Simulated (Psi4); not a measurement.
**SiNH3 (SMILES [N][SiH3]) at U-wB97X/def2-TZVPPD (sfX2C, density fitting)**

What is the electrostatic solvation energy at fixed shape (ddCOSMO, acetone) of SiNH3 at U-wB97X/def2-TZVPPD (sfX2C, density fitting)? 

The calculation is run with Psi4 1.11.

1 further run of the same task is left out (set aside as unsound or not needed).

## 1. The molecule

SiNH3 has 5 atoms, charge 0, and is taken as a triplet. As SMILES, `[N][SiH3]`. Geometry: relaxed at GFN2-xTB.

Bond lengths: N1–Si2 1.655 Å, Si2–H3 1.476 Å, Si2–H4 1.476 Å, Si2–H5 1.476 Å. Angles: N1–Si2–H3 111.3°, N1–Si2–H4 111.1°, N1–Si2–H5 111.1°, H3–Si2–H4 107.7°, H3–Si2–H5 107.7°, H4–Si2–H5 107.7°.

## 2. The energy at U-wB97X/def2-TZVPPD (sfX2C, density fitting)

Contents of run.py:

```python
import psi4

psi4.set_memory(1600000000)
psi4.set_num_threads(1)
psi4.core.set_output_file('h3nsi.out', False)

molecule = psi4.geometry("""
0 3
N     -1.536630     0.334330     0.479510
Si     0.010240    -0.002340    -0.003820
H      0.064950    -0.313200    -1.445390
H      0.555100    -1.162980     0.727210
H      0.906340     1.144190     0.242490
symmetry c1
no_reorient
no_com
""")

psi4.set_options({
    'basis': 'def2-TZVPPD',
    'reference': 'uks',
    'scf_type': 'df',
    'relativistic': 'x2c',
})

e = psi4.energy('wb97x')
print('E =', round(e, 9))
for k, v in sorted(psi4.core.scalar_variables().items()):
    print(f'{k:45s} {v:18.10f}')
```

Command:

```sh
$ python run.py
```

h3nsi.out:

```text
[...]
  Running in c1 symmetry.
[...]
  Nuclear repulsion =   51.355040844779239
[...]
  Multiplicity = 3
[...]
  Nalpha       = 13
  Nbeta        = 11
[...]
    Number of basis functions: 136
[...]
    WARNING: The X2C and Dirac Hamiltonians have substatially different eigenvalues!
             This is probably caused by the recontraction of the basis set.
[...]
   @DF-UKS iter   1:  -346.32136302632796   -5.86515e-01   4.05137e-03 ADIIS/DIIS
[...]
   @DF-UKS iter   9:  -346.50098485955010   -7.64234e-08   2.91890e-07 DIIS
[...]
   @S^2 Observed:                2.009787501E+00
[...]
    Orbital Energies [Eh]
    ---------------------
    Alpha Occupied:
       1A    -66.296461     2A    -14.458861     3A     -5.411231
       4A     -3.743410     5A     -3.742650     6A     -3.742649
       7A     -0.979953     8A     -0.652623     9A     -0.512614
      10A     -0.512598    11A     -0.463810    12A     -0.425157
      13A     -0.425060
    Alpha Virtual:
      14A      0.072601    15A      0.081461    16A      0.111047
      17A      0.111160    18A      0.153110    19A      0.153126
      20A      0.164984    21A      0.168913    22A      0.168932
      23A      0.223708    24A      0.230946    25A      0.236753
[...]
  @DF-UKS Final Energy:  -346.50098485955010
   => Energetics <=
    Nuclear Repulsion Energy =             51.3550408447792393
    One-Electron Energy =                -579.7397735337133327
    Two-Electron Energy =                 203.1784929375210140
    DFT Exchange-Correlation Energy =     -21.2947451081370858
    Empirical Dispersion Energy =           0.0000000000000000
    VV10 Nonlocal Energy =                  0.0000000000000000
    Total Energy =                       -346.5009848595501012
[...]
 Multipole Moments:
 ------------------------------------------------------------------------------------
     Multipole            Electronic (a.u.)      Nuclear  (a.u.)        Total (a.u.)
 ------------------------------------------------------------------------------------
 L = 1.  Multiply by 2.5417464519 to convert [e a0] to [Debye]
 Dipole X            :         17.7111227          -17.1712988            0.5398239
 Dipole Y            :         -3.8509569            3.7332673           -0.1176895
 Dipole Z            :         -5.5131324            5.3430116           -0.1701208
 Magnitude           :                                                    0.5781018
[...]
```

On the terminal:

```text
E = -346.50098486
CURRENT ENERGY                                   -346.5009848596
CURRENT REFERENCE ENERGY                         -346.5009848596
DD SOLVATION ENERGY                                 0.0000000000
DFT FUNCTIONAL TOTAL ENERGY                      -346.5009848596
DFT TOTAL ENERGY                                 -346.5009848596
DFT VV10 ENERGY                                     0.0000000000
DFT XC ENERGY                                     -21.2947451081
GRID ELECTRONS ALPHA                               13.0000024522
GRID ELECTRONS BETA                                11.0000000391
GRID ELECTRONS TOTAL                               24.0000024913
NUCLEAR REPULSION ENERGY                           51.3550408448
ONE-ELECTRON ENERGY                              -579.7397735337
PCM POLARIZATION ENERGY                             0.0000000000
PE ENERGY                                           0.0000000000
SCF ITERATION ENERGY                             -346.5009848596
SCF ITERATIONS                                      9.0000000000
SCF TOTAL ENERGY                                 -346.5009848596
TWO-ELECTRON ENERGY                               203.1784929375
XC GRID RADIAL POINTS                              75.0000000000
XC GRID SPHERICAL POINTS                          302.0000000000
XC GRID TOTAL POINTS                           109859.0000000000
```

Run time: 7.5 s. Hardware: 1 thread of Intel Xeon 6975P-C (Granite Rapids), shared host; peak memory 0.72 GiB.

## 3. A single-point energy at U-wB97X/def2-TZVPPD (sfX2C, density fitting, ddCOSMO acetone)

Contents of input.json:

```json
{
 "schema_name": "qcschema_input",
 "schema_version": 1,
 "molecule": {
  "schema_name": "qcschema_molecule",
  "schema_version": 2,
  "symbols": ["N", "Si", "H", "H", "H"],
  "geometry": [-2.90380985, 0.63179214, 0.90614257, 0.0193508, -0.00442196, -0.00721875, 0.12273771, -0.59186222, -2.73139124, 1.04898697, -2.19771369, 1.37422774, 1.71273438, 2.16220573, 0.45823969],
  "molecular_charge": 0,
  "molecular_multiplicity": 3,
  "fix_symmetry": "c1",
  "fix_com": true,
  "fix_orientation": true
 },
 "driver": "energy",
 "model": {
  "method": "wb97x",
  "basis": "def2-TZVPPD"
 },
 "keywords": {
  "reference": "uks",
  "scf_type": "df",
  "relativistic": "x2c",
  "ddx": true,
  "ddx_model": "cosmo",
  "ddx_solvent": "acetone",
  "ddx_radii_set": "uff"
 }
}
```

Command:

```sh
$ psi4 --qcschema input.json -n 1 --memory 1600MB
```

stdout:

```text
[...]
  Running in c1 symmetry.
[...]
  Nuclear repulsion =   51.355040895474829
[...]
  Multiplicity = 3
[...]
  Nalpha       = 13
  Nbeta        = 11
[...]
    Number of basis functions: 136
[...]
    WARNING: The X2C and Dirac Hamiltonians have substatially different eigenvalues!
             This is probably caused by the recontraction of the basis set.
[...]
   @DF-UKS iter   1:  -346.34052849325479   -6.05109e-01   3.89098e-03 ADIIS/DIIS
[...]
   @DF-UKS iter   9:  -346.50380973842186   -8.92821e-08   3.50818e-07 DIIS
[...]
   @S^2 Observed:                2.010287575E+00
[...]
    Orbital Energies [Eh]
    ---------------------
    Alpha Occupied:
       1A    -66.291667     2A    -14.459907     3A     -5.406221
       4A     -3.738558     5A     -3.737576     6A     -3.737569
       7A     -0.979640     8A     -0.647163     9A     -0.509407
      10A     -0.509380    11A     -0.466600    12A     -0.422473
      13A     -0.422391
    Alpha Virtual:
      14A      0.044951    15A      0.079411    16A      0.111353
      17A      0.118546    18A      0.146333    19A      0.150429
      20A      0.157638    21A      0.162782    22A      0.167415
      23A      0.183372    24A      0.216568    25A      0.233141
[...]
  @DF-UKS Final Energy:  -346.50380973842186
   => Energetics <=
    Nuclear Repulsion Energy =             51.3550408954748292
    One-Electron Energy =                -579.7019565672816270
    Two-Electron Energy =                 203.1401086808633636
    DFT Exchange-Correlation Energy =     -21.2937638503950275
    Empirical Dispersion Energy =           0.0000000000000000
    VV10 Nonlocal Energy =                  0.0000000000000000
    DD Solvation Energy =                 -0.0032388970834493
    Total Energy =                       -346.5038097384218645
[...]
 Multipole Moments:
 ------------------------------------------------------------------------------------
     Multipole            Electronic (a.u.)      Nuclear  (a.u.)        Total (a.u.)
 ------------------------------------------------------------------------------------
 L = 1.  Multiply by 2.5417464519 to convert [e a0] to [Debye]
 Dipole X            :         17.8423194          -17.1712987            0.6710207
 Dipole Y            :         -3.8814434            3.7332674           -0.1481760
 Dipole Z            :         -5.5563031            5.3430117           -0.2132914
 Magnitude           :                                                    0.7195263
[...]
```

The result, in JSON:

```text
{
 "driver": "energy",
 "model": {
  "method": "wb97x",
  "basis": "def2-TZVPPD"
 },
 "success": true,
 "return_result": -346.50380973842186,
 "properties": {
  "calcinfo_nbasis": 136,
  "calcinfo_nmo": 136,
  "calcinfo_nalpha": 13,
  "calcinfo_nbeta": 11,
  "calcinfo_natom": 5,
  "nuclear_repulsion_energy": 51.35504089547483,
  "return_energy": -346.50380973842186,
  "scf_one_electron_energy": -579.7019565672816,
  "scf_two_electron_energy": 203.14010868086336,
  "scf_xc_energy": -21.293763850395028,
  "scf_dipole_moment": [0.6710206782031669, -0.14817603371388488, -0.21329141703649857],
  "scf_total_energy": -346.50380973842186,
  "scf_iterations": 9
 }
}
```

Wall time 11 s (1 thread of Intel Xeon 6975P-C (Granite Rapids), shared host); peak memory 0.74 GiB.

## 4. Results

Level: U-wB97X/def2-TZVPPD (sfX2C, density fitting).

```
                                            quantity          value
                             gas phase: total energy  -346.50098 Eh
                            gas phase: dipole moment         1.47 D
       gas phase: HOMO energy (highest over α and β)      -11.43 eV
        gas phase: LUMO energy (lowest over α and β)       -1.35 eV
                                     gas phase: ⟨S²⟩          2.010
                      ddCOSMO, acetone: total energy  -346.50381 Eh
                     ddCOSMO, acetone: dipole moment         1.83 D
ddCOSMO, acetone: HOMO energy (highest over α and β)      -11.49 eV
 ddCOSMO, acetone: LUMO energy (lowest over α and β)       -1.35 eV
        ddCOSMO, acetone: solvent term in the energy    -8.5 kJ/mol
                              ddCOSMO, acetone: ⟨S²⟩          2.010
    energy change from gas to solvent at fixed shape      -0.077 eV
```

The solvent model (ddCOSMO, acetone) lowers the energy by 0.08 eV (−7.4 kJ/mol) at the same shape. It holds the electrostatic part alone, without cavity or dispersion terms.
